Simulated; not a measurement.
in.yaml

```yaml
crystal:
  periodic: [false, false, false]
  atoms:
    - {symbol: Al, position_ang: [0.000000, 0.000000, 0.578264]}
    - {symbol: N, position_ang: [0.000000, 0.000000, -1.304184]}
    - {symbol: H, position_ang: [0.000000, 1.396938, 1.321934]}
    - {symbol: H, position_ang: [0.000000, -1.396938, 1.321934]}
basis:
  gaussian: {orbitals: cc-pVDZ, fitting: {mean_field: def2-universal-jkfit}}
magnetization: {spin_polarized: true, initial_magnetization: 4}
correlation: {method: bccd, electrons: outside_noble_gas, diis_vectors: 1}
output: {forces: true}
```

```sh
$ dft run in.yaml --threads 1 --pin off --events-out ev --progress --plain --max-ram 2393MiB
```

The program prints:

```
241 factors; integrals over basis functions are off by at most 4.0e-1 eV
mean field evaluation 1: about -8089.1349 eV, gradient 1.1e1 eV
mean field evaluation 2: about -8090.2293 eV, gradient 3.5e0 eV
mean field evaluation 4: about -8090.4251 eV, gradient 7.9e-1 eV
mean field evaluation 8: about -8090.4535 eV, gradient 2.4e-6 eV
mean field evaluation 16: about -8090.2540 eV, gradient 1.9e0 eV
mean field evaluation 32: about -8088.4112 eV, gradient 1.0e-3 eV
mean field evaluation 64: about -8087.1165 eV, gradient 2.1e-2 eV
mean field evaluation 96: about -8087.4300 eV, gradient 2.3e0 eV
mean field -8090.45352894 eV, -297.3186832823 hartree, gradient 2.4e-6 eV, S^2 6.018705; 5 other end points of the search recorded, 0 dependent functions left out
determinant -8090.45352894 eV, -297.3186832823 hartree, with singles and doubles -8095.27854227 eV, -297.4959992515 hartree
determinant -8088.90477683 eV, -297.2617676919 hartree, with singles and doubles -8093.79884760 eV, -297.4416214754 hartree
determinant -8088.41118545 eV, -297.2436285434 hartree, with singles and doubles -8093.73468503 eV, -297.4392635444 hartree
determinant -8087.11654198 eV, -297.1960512733 hartree, with singles and doubles -8092.49266146 eV, -297.3936200200 hartree
6 core orbitals not correlated: weight in the atoms' cores, before any rotation towards them, 1.000 or more for the frozen orbitals, at most 0.000 for the correlated occupied ones
reference -8090.45352894 eV, -297.3186832823 hartree; 7, 3 occupied and 29, 33 virtual orbitals, 241 factors
second order -3.74060229 eV of doubles, -0.00000000 eV of singles
cycle   1  -4.82159407 eV  change    3.4e-3 eV  update   1.2e-2
cycle   2  -4.81600300 eV  change    5.6e-3 eV  update   3.7e-3
...
cycle  14  -4.81428847 eV  change    4.5e-6 eV  update   1.1e-5
cycle  15  -4.81429224 eV  change   -3.8e-6 eV  update   6.0e-6
cycle  16  -4.81429021 eV  change    2.0e-6 eV  update   4.8e-6
cycle  17  -4.81429125 eV  change   -1.0e-6 eV  update   3.3e-6
cycle  18  -4.81429032 eV  change    9.3e-7 eV  update   2.7e-6
cycle  19  -4.81429115 eV  change   -8.4e-7 eV  update   1.5e-6
cycle  20  -4.81429059 eV  change    5.6e-7 eV  update   1.2e-6
cycle  21  -4.81429093 eV  change   -3.4e-7 eV  update   7.4e-7
cycle  22  -4.81429073 eV  change    2.0e-7 eV  update   6.4e-7
cycle  23  -4.81429086 eV  change   -1.3e-7 eV  update   4.2e-7
the calculation of the forces begins
Total energy: -8095.26781980 eV, -297.4956052081 hartree
Atom 0 at     0.000000     0.000000     0.578264 Å, force    -0.000000    -0.000000     5.036027 eV/Å
Atom 1 at     0.000000     0.000000    -1.304184 Å, force     0.000000     0.000000    -3.796274 eV/Å
Atom 2 at     0.000000     1.396938     1.321934 Å, force     0.000000     0.313001    -0.619877 eV/Å
Atom 3 at     0.000000    -1.396938     1.321934 Å, force     0.000000    -0.313001    -0.619877 eV/Å
Dipole moment:     0.000000     0.000000    -0.747876 e Å
```

Forces (eV/Å):
```
Al   0.000  0.000  5.036
N    0.000  0.000 -3.796
H    0.000  0.313 -0.620
H    0.000 -0.313 -0.620
```

Ran on 1 thread of Arm Neoverse V2, shared host: 2.6 s wall, 0.16 GiB peak host memory.
